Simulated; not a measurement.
Cost and result for the atomization energy of C4H4O2, SMILES `C=C1CC(=O)O1` (10 atoms, 10 bonds).

```xyz
10

C     0.904   -0.923    1.227
C     0.250   -0.363    0.234
C    -0.431    0.928   -0.110
C    -0.694    0.213   -1.425
O    -1.216    0.408   -2.464
O    -0.042   -0.936   -1.010
H     1.065   -0.373    2.144
H     1.286   -1.932    1.145
H    -1.330    1.171    0.457
H     0.207    1.807   -0.197
```

Total charge 0; spin multiplicity 1. Geometry: relaxed with PBE0-D4/def2-TZVP. Program: an electronic-structure code. All runs use 4 threads of an Arm Neoverse V1 on a shared host. Times are those of one run each, without the atoms' runs, and a repeat can differ threefold. Electronic energies, without spin–orbit coupling; frozen cores. CCSD(T)/CBS adds CCSD(T) − MP2 in def2-TZVPP to the MP2 limit, and its time is that of the two runs behind it. T1 = 0.015. B3LYP takes the VWN-RPA correlation (the form of Gaussian; ORCA's B3LYP/G). HSE06 is the plane-wave form, built on full-range PBE exchange.

CCSD(T)/CBS is a level of theory with its own doubt, some kJ/mol a heavy atom from the limit and from the frozen cores, so smaller differences don't rank the functionals.

```csv
level,functions,wall time
LDA (SPW92)/def2-TZVPP,242,1.1 s
BLYP-D4/def2-TZVPP,242,1.9 s
PBE-D4/def2-TZVPP (with forces),242,2.3 s
HSE06-D4/def2-TZVPP,242,2.7 s
CAM-B3LYP-D4/def2-TZVPP,242,3 s
B3LYP-D4/def2-TZVPP (with forces),242,4 s
B2PLYP/def2-TZVPP,242,5.5 s
PBE-QIDH/def2-TZVPP,242,5.5 s
CCSD(T)/def2-SVP,104,6.5 s
B97M-V/def2-TZVPP,242,8 s
MP2/def2-QZVPP,462,22 s
CCSD(T)/def2-TZVPP,242,2.9 min
CCSD(T)/CBS(def2),–,3.3 min
```

(1) What atomization energy does each give, and how far from CCSD(T)/CBS? (Estimate.)

Results:

(1) The program gave:
```csv
level,atomization (kJ/mol),difference from CCSD(T)/CBS,per bond
LDA (SPW92)/def2-TZVPP,5411.7,854.8,85.5
BLYP-D4/def2-TZVPP,4608.8,51.9,5.2
PBE-D4/def2-TZVPP (with forces),4786.0,229.1,22.9
HSE06-D4/def2-TZVPP,4639.4,82.5,8.3
CAM-B3LYP-D4/def2-TZVPP,4590.2,33.3,3.3
B3LYP-D4/def2-TZVPP (with forces),4567.7,10.8,1.1
B2PLYP/def2-TZVPP,4532.8,-24.1,-2.4
PBE-QIDH/def2-TZVPP,4566.9,10.0,1.0
CCSD(T)/def2-SVP,4363.5,-193.4,-19.3
B97M-V/def2-TZVPP,4587.5,30.6,3.1
MP2/def2-QZVPP,4660.7,103.8,10.4
CCSD(T)/def2-TZVPP,4437.4,-119.5,-12.0
CCSD(T)/CBS(def2),4556.9,0.0,0.0
```

The D4 term adds +30.2 kJ/mol with B3LYP and +15.7 kJ/mol with PBE0; it sums over pairs of atoms, weighted by their polarisabilities, and B3LYP, whose exchange is more repulsive, gets the larger term. From PBE to PBE0 (25 % exact exchange), in def2-TZVPP and without D4, the atomization energy moves by −148.7 kJ/mol: exact exchange takes away binding that semilocal exchange gives to molecules. At CCSD(T), def2-SVP lies −193.3 kJ/mol from the extrapolated value and def2-TZVPP −119.5 kJ/mol: correlation converges slowly with the basis, and small sets miss more of it in the bonded molecule than in its fragments.
